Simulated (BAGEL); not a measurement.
# N2H (dinitrogen monohydride): UHF/3-21G (density fitting with cc-pvqz-jkfit)

Aim: the vertical doublet–quartet gap of N2H (dinitrogen monohydride) at UHF/3-21G (density fitting with cc-pvqz-jkfit), from 2 runs. 

Program for the calculation: BAGEL 1.2.2.

3 further runs of the same task are left out: 3 that didn't finish.

### 1 The system as given

N2H: 3 atoms, total charge 0, spin state doublet. As SMILES, `[N]=N`. The shape is that of a PBE0-D4/def2-TZVP optimisation.

Bond lengths: N1–N2 1.165 Å, N2–H3 1.057 Å. Angles: N1–N2–H3 117.5°.

### 2 A single-point energy at UHF/3-21G (density fitting with cc-pvqz-jkfit)

The input, input.json:

```json
{ "bagel" : [

{
  "title" : "molecule",
  "basis" : "3-21g",
  "df_basis" : "cc-pvqz-jkfit",
  "angstrom" : true,
  "geometry" : [
    { "atom" : "N", "xyz" : [    0.710530,   -0.606720,    0.326180 ] },
    { "atom" : "N", "xyz" : [   -0.268660,   -0.217710,   -0.170100 ] },
    { "atom" : "H", "xyz" : [   -0.441870,    0.824430,   -0.156080 ] }
  ]
},
{ "title" : "uhf", "nopen" : 1 },
{ "title" : "print", "file" : "orbitals.molden", "orbitals" : true }

]}
```

Command:

```
$ BAGEL_NUM_THREADS=1 BAGEL input.json > input.out
```

Log:

```text
* using 1 threads per process

  ===============================================================
  ===============================================================

  *** Geometry ***

  { "atom" : "N", "xyz" : [      1.342707,     -1.146535,      0.616391 ] },
  { "atom" : "N", "xyz" : [     -0.507694,     -0.411412,     -0.321442 ] },
  { "atom" : "H", "xyz" : [     -0.835013,      1.557947,     -0.294948 ] },

  Number of auxiliary basis functions:      263

  Since a DF basis is specified, we compute 2- and 3-index integrals:
    o Being stored without compression. Storage requirement is 0.001 GB

  Number of basis functions:       20
  Number of electrons      :       15

    * METHOD: MOLECULE                             0.03

  *** Open-shell HF ***

  === Nuclear Repulsion ===
    27.7196870100

      * DIIS with orbital gradients will be used.

  === UHF iteration (3-21g) ===
      0       -108.75462416          0.04222200           0.00
      1       -108.77892296          0.01860698           0.00
      2       -108.78244563          0.01375515           0.00
      3       -108.78428492          0.00364774           0.00
      4       -108.78509715          0.00198557           0.00
      5       -108.78557824          0.00127189           0.00
      6       -108.78617157          0.00045112           0.00
      7       -108.78645601          0.00018458           0.00
      8       -108.78671083          0.00009890           0.00
      9       -108.78686724          0.00009655           0.00
     10       -108.78684541          0.00009841           0.00
     11       -108.78720894          0.00009401           0.00
     12       -108.78756859          0.00011293           0.00
     13       -108.78752067          0.00009687           0.00
     14       -108.78745290          0.00009210           0.00
     15       -108.78746602          0.00008615           0.00
     16       -108.78719222          0.00008807           0.00
     17       -108.78735770          0.00008593           0.00
     18       -108.78752053          0.00011856           0.00
     19       -108.78757930          0.00003467           0.00
     20       -108.78757724          0.00001080           0.00
     21       -108.78758115          0.00001236           0.00
     22       -108.78758146          0.00000114           0.00
     23       -108.78758148          0.00000064           0.00
     24       -108.78758149          0.00000012           0.00
     25       -108.78758149          0.00000004           0.00
     26       -108.78758149          0.00000001           0.00
     27       -108.78758149          0.00000001           0.00
    * SCF iteration converged.

    * S^2 (UHF) is 0.8653

    * Permanent dipole moment:
           (    0.180584,    -0.816351,     0.013641) a.u.

    * METHOD: UHF                                  0.11

    * METHOD: PRINT                                0.00

  ===============================================================
```

It took 0.26 s on 1 thread of Arm Neoverse V1, shared host.

### 3 The quartet at the same level

The input, job.json:

```json
{ "bagel": [

{
  "title": "molecule",
  "basis": "3-21g",
  "df_basis": "cc-pvqz-jkfit",
  "angstrom": true,
  "geometry": [
    { "atom": "N", "xyz": [       0.710530,      -0.606720,       0.326180 ] },
    { "atom": "N", "xyz": [      -0.268660,      -0.217710,      -0.170100 ] },
    { "atom": "H", "xyz": [      -0.441870,       0.824430,      -0.156080 ] }
  ]
},

{
  "title": "uhf",
  "nopen": 3
},

{
  "title": "print",
  "file": "orbitals.molden",
  "orbitals": true
}

]}
```

Command:

```
$ BAGEL_NUM_THREADS=1 BAGEL job.json > job.out
```

Log:

```text
* using 1 threads per process

  ===============================================================
  ===============================================================

  *** Geometry ***

  { "atom" : "N", "xyz" : [      1.342707,     -1.146535,      0.616391 ] },
  { "atom" : "N", "xyz" : [     -0.507694,     -0.411412,     -0.321442 ] },
  { "atom" : "H", "xyz" : [     -0.835013,      1.557947,     -0.294948 ] },

  Number of auxiliary basis functions:      263

  Since a DF basis is specified, we compute 2- and 3-index integrals:
    o Being stored without compression. Storage requirement is 0.001 GB

  Number of basis functions:       20
  Number of electrons      :       15

    * METHOD: MOLECULE                             0.04

  *** Open-shell HF ***

  === Nuclear Repulsion ===
    27.7196870100

      * DIIS with orbital gradients will be used.

  === UHF iteration (3-21g) ===
      0       -108.55961583          0.04335279           0.00
      1       -108.59647339          0.01370836           0.01
      2       -108.60226938          0.00723373           0.00
      3       -108.60433912          0.00378515           0.00
      4       -108.60521167          0.00269772           0.00
      5       -108.60575333          0.00236286           0.00
      6       -108.60660068          0.00213191           0.00
      7       -108.60751434          0.00182402           0.00
      8       -108.60851654          0.00128701           0.00
      9       -108.60889855          0.00087487           0.00
     10       -108.60909107          0.00064938           0.00
     11       -108.60909730          0.00033292           0.00
     12       -108.60911149          0.00012686           0.00
     13       -108.60911290          0.00007483           0.00
     14       -108.60911361          0.00002835           0.00
     15       -108.60911373          0.00001101           0.00
     16       -108.60911375          0.00000596           0.00
     17       -108.60911376          0.00000285           0.00
     18       -108.60911376          0.00000190           0.00
     19       -108.60911376          0.00000087           0.00
     20       -108.60911376          0.00000035           0.00
     21       -108.60911376          0.00000014           0.00
     22       -108.60911376          0.00000005           0.00
     23       -108.60911376          0.00000003           0.00
     24       -108.60911376          0.00000001           0.00
     25       -108.60911376          0.00000000           0.00
    * SCF iteration converged.

    * S^2 (UHF) is 3.7591

    * Permanent dipole moment:
           (    0.573794,    -0.461426,     0.266394) a.u.

    * METHOD: UHF                                  0.13

    * METHOD: PRINT                                0.00

  ===============================================================
```

Wall time 0.3 s (1 thread of Arm Neoverse V1, shared host).

### 4 Outcome

At UHF/3-21G (density fitting with cc-pvqz-jkfit):

| quantity | value |
| --- | --- |
| doublet: total energy | -108.78758 Eh |
| doublet: dipole moment | 2.13 D |
| doublet: ⟨S²⟩ | 0.865 |
| quartet: total energy | -108.60911 Eh |
| quartet: dipole moment | 1.99 D |
| quartet: ⟨S²⟩ | 3.759 |
| vertical energy of the quartet above the doublet | 4.856 eV |

In words: At this shape the quartet lies 4.86 eV (469 kJ/mol) above the doublet. ⟨S²⟩ (doublet) is 0.87 where a pure doublet has 0.75: the reference is spin-contaminated.
